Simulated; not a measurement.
Born–Oppenheimer molecular dynamics of C2H4B (7 atoms, charge 1, multiplicity 1). It starts at the highest image of a converged band. Of that band: Neighbouring images differ by up to 1.6 eV, so the band resolves the path poorly. A vibrational analysis at the climbing image gives one clearly imaginary mode, 798i cm⁻¹: a first-order saddle point.

Computed with RKS PBE0-D4/def2-SVPD.

- ensemble: NVE (velocity Verlet)
- time step: 0.5 fs
- steps asked: 200
- starting velocities drawn for: 100 K
- seed: 8770

First frame:

```xyz
7
Properties=species:S:1:pos:R:3
B -0.910 -0.931 -0.137
C 0.154 0.391 -0.602
C 0.325 0.039 0.657
H -0.909 0.074 -1.122
H 0.782 0.880 -1.353
H 1.152 0.118 1.369
H -0.595 -0.571 1.187
```

Q: How far do the bonds stretch over the last three quarters of this one trajectory? (Pairs bonded in most of those frames.)

A: 
```
 bond  mean (Å)  spread (Å)  shortest  longest
C2–C3     1.351       0.012      1.33     1.37
C2–H4     1.106       0.011      1.09     1.14
C2–H5     1.101       0.009      1.09     1.12
C3–H6     1.106       0.034      1.05     1.16
C3–H7     1.106       0.013      1.08     1.14
```

Mean temperature of the second half: 451 K. The conserved energy stayed within 0.14 meV per atom of its start (net change 0.057 meV per atom), so the integration is sound. The system heated up, since it started high on the potential surface and ran downhill. A run of 0.1 ps of so small a system gives no equilibrium averages. The orbitals stay closed-shell, which can raise the energy where a bond breaks towards radicals; this wasn't checked here. Limits of this set-up: the dipole of an ion depends on the origin.

Time of the run: 2.4 min on 2 threads of Intel(R) Xeon(R) Platinum 8488C (Sapphire Rapids), on a shared host, peak memory 0.17 GiB.
